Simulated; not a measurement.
Born–Oppenheimer molecular dynamics of H8SSi2 (11 atoms, charge 0, multiplicity 1). It starts at the highest image of a converged band. Of that band: Beside the main top the profile has a ripple of under 15 meV (maxima at images 3, 6), which may be a very shallow well or noise. Neighbouring images differ by up to 1.9 eV, so the band resolves the path poorly. A vibrational analysis at the climbing image gives one clearly imaginary mode, 1212i cm⁻¹: a first-order saddle point.

Method: RKS PBE0-D4/6-31G*.

```json
{
  "ensemble": "NVE (velocity Verlet)",
  "time step": "0.5 fs",
  "steps asked": "119",
  "starting velocities drawn for": "300 K",
  "seed": "11545"
}
```

First frame:

```xyz
11
Properties=species:S:1:pos:R:3
Si -0.327 -0.001 -0.099
H 0.064 -0.281 1.578
H 1.181 -0.036 -0.151
Si -1.012 2.058 -0.963
H -2.242 1.835 -1.766
H -1.317 2.952 0.189
H 0.049 2.690 -1.800
H -0.713 -1.276 -0.754
S -2.566 0.002 1.161
H -2.840 -1.302 0.961
H -0.837 -0.246 1.677
```

(1) What does the run give?

(2) What happens to the structure?

(3) How do temperature and energy run in time?

Answers

(1) The run went to its last step.

| Item | Value |
| --- | --- |
| steps done | 119 |
| time covered | 59.5 fs |
| mean temperature over the second half | 1710 K |
| spread of the potential energy over the second half | 21.6 meV per atom |
| mean potential energy of the second half above the start | -149.2 meV per atom |

The conserved energy stayed within 0.6 meV per atom of its start (net change -0.14 meV per atom), so the integration is sound. The kinetic energy rose, since the run started high on the potential surface and went downhill. It ends in pieces (H2S + H6Si2), so much of that is their flight and rotation, not heat. A run of 0.059 ps of so small a system gives no equilibrium averages. The orbitals stay closed-shell, which can raise the energy where a bond breaks towards radicals; this wasn't checked here.

(2) Between its relaxed ends the band would form Si1–S9, H2–H11 and break Si1–H2, S9–H11. These pairs go: Si1–S9 2.57 → 3.85 Å, H2–H11 0.91 → 5.88 Å, Si1–H2 1.74 → 1.49 Å, S9–H11 1.82 → 1.50 Å. In the last frame they stand as before the step (other bonds may differ from the relaxed reactants and products). It ends as H2S + H6Si2. Pairs count as bonded within 1.25 times the sum of covalent radii (0.12 Å more for H–H). Another seed would give other details.

(3) 
```json
{"time (fs)": "0.0", "T (K)": "300", "potential energy less start (eV)": "0.000", "conserved less start (meV/atom)": "0.00"}
{"time (fs)": "3.0", "T (K)": "209", "potential energy less start (eV)": "0.107", "conserved less start (meV/atom)": "0.09"}
{"time (fs)": "6.0", "T (K)": "197", "potential energy less start (eV)": "0.120", "conserved less start (meV/atom)": "0.06"}
{"time (fs)": "9.0", "T (K)": "247", "potential energy less start (eV)": "0.063", "conserved less start (meV/atom)": "0.10"}
{"time (fs)": "12.0", "T (K)": "570", "potential energy less start (eV)": "-0.314", "conserved less start (meV/atom)": "0.01"}
{"time (fs)": "15.0", "T (K)": "554", "potential energy less start (eV)": "-0.293", "conserved less start (meV/atom)": "0.25"}
{"time (fs)": "18.0", "T (K)": "1115", "potential energy less start (eV)": "-0.953", "conserved less start (meV/atom)": "-0.47"}
{"time (fs)": "21.0", "T (K)": "974", "potential energy less start (eV)": "-0.783", "conserved less start (meV/atom)": "0.07"}
{"time (fs)": "24.0", "T (K)": "1232", "potential energy less start (eV)": "-1.084", "conserved less start (meV/atom)": "0.05"}
{"time (fs)": "27.0", "T (K)": "1625", "potential energy less start (eV)": "-1.546", "conserved less start (meV/atom)": "-0.40"}
{"time (fs)": "30.0", "T (K)": "1771", "potential energy less start (eV)": "-1.715", "conserved less start (meV/atom)": "-0.39"}
{"time (fs)": "33.0", "T (K)": "1558", "potential energy less start (eV)": "-1.462", "conserved less start (meV/atom)": "0.08"}
{"time (fs)": "36.0", "T (K)": "1443", "potential energy less start (eV)": "-1.329", "conserved less start (meV/atom)": "0.08"}
{"time (fs)": "39.0", "T (K)": "1849", "potential energy less start (eV)": "-1.805", "conserved less start (meV/atom)": "-0.26"}
{"time (fs)": "42.0", "T (K)": "1563", "potential energy less start (eV)": "-1.464", "conserved less start (meV/atom)": "0.52"}
{"time (fs)": "45.0", "T (K)": "1930", "potential energy less start (eV)": "-1.900", "conserved less start (meV/atom)": "-0.37"}
{"time (fs)": "48.0", "T (K)": "1361", "potential energy less start (eV)": "-1.232", "conserved less start (meV/atom)": "0.21"}
{"time (fs)": "51.0", "T (K)": "1686", "potential energy less start (eV)": "-1.613", "conserved less start (meV/atom)": "-0.01"}
{"time (fs)": "54.0", "T (K)": "1950", "potential energy less start (eV)": "-1.924", "conserved less start (meV/atom)": "-0.42"}
{"time (fs)": "57.0", "T (K)": "1877", "potential energy less start (eV)": "-1.838", "conserved less start (meV/atom)": "-0.28"}
```

The run took 6.8 min on 1 thread of Arm Neoverse V2 (shared host), peak memory 0.15 GiB.
